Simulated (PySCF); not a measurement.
Isomers of C3H4FNO, one GFN2-xTB conformer each. Single-point energies are computed at CAM-B3LYP/def2-SVPD (PySCF, gas phase, no added dispersion term), electronic only.

Question: Rank them by CAM-B3LYP/def2-SVPD energy, lowest first (kJ/mol).
A. `[N:1]#[C:2][CH2:3][O:4][CH2:5][F:6]` with C2–C3–O4–C5 -67°, C3–O4–C5–F6 -68°
B. `[O:1]=[CH:2][NH:3]/[CH:4]=[CH:5]\[F:6]` with O1–C2–N3–C4 0°, C2–N3–C4–C5 180°
C. `[CH3:1][O:2][C@H:3]([F:4])[C:5]#[N:6]` with C1–O2–C3–F4 -68°

Answer: B (0.0), A (67.1), C (85.2).

As drawn, the lowest has a C=O bond, an N–H bond and a C(=O)–N unit, which the highest lacks; the highest has a C≡N group, which the lowest lacks. GFN2-xTB itself gives, in the same order: 0.0, 64.2, 86.5. Both levels put the same isomer lowest; measured from each level's own lowest isomer, the values differ by up to 2.9 kJ/mol (N#CCOCF: 64.2 against 67.1).

Q: Which frontier levels, dipoles and rotational constants go with these structures?

A: 
```
       SMILES  HOMO (eV, CAM-B3LYP/def2-SVPD)  LUMO (eV)  dipole (D)      A, B, C (MHz)
   O=CN/C=C\F                           -8.33       0.46        2.17  14749, 1744, 1560
      N#CCOCF                          -11.04       0.77        1.99   7993, 2118, 1960
CO[C@H](F)C#N                          -10.83       0.70        4.50   7663, 2448, 1953
```

Timing: 3 timed runs behind this (TDDFT CAM-B3LYP/def2-SVPD; inputs of 10 atoms) needed 19 to 32 s of wall time each, on one thread of Arm Neoverse N1 or Arm Neoverse V1 (where recorded). Some hosts were shared with other jobs.
